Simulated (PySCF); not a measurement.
Cubic BN: correlation energy from several methods in one and the same small orbital space (PySCF; 2 atoms at the zone centre, 8 electrons in 17 orbitals, empty ones MP2 natural orbitals of a TZ basis, lattice constant set to 4.7008 Å). Its volume lies 120 % above that of the crystal's usual cell. It tests the methods against each other and lies far from the crystal's limit.

Full CI gives -3.9391 eV per atom.

Question: What share of it do MP2, CCSD, CCSD(T), CCSDT, CCSDT(Q), CCSDTQ recover?

Answer: MP2 75.1 %; CCSD 92.6 %; CCSD(T) 97.5 %; CCSDT 98.5 %; CCSDT(Q) 99.7 %; CCSDTQ 99.9 %.

| method | E_corr (eV per atom) | share of full CI (%) | error (meV) |
|---|---|---|---|
| MP2 | -2.9598 | 75.1 | 979 |
| CCSD | -3.6457 | 92.6 | 293 |
| CCSD(T) | -3.8403 | 97.5 | 99 |
| CCSDT | -3.8801 | 98.5 | 59 |
| CCSDT(Q) | -3.9289 | 99.7 | 10 |
| CCSDTQ | -3.9342 | 99.9 | 5 |
| full CI | -3.9391 | 100.0 | 0 |

The Hartree–Fock determinant has a weight of 0.67 in the full CI state.

MP2, (T) and (Q) use filled levels shifted down by the Madelung term, which in so small a cell is a large part of the gap, so these rows hang on it.
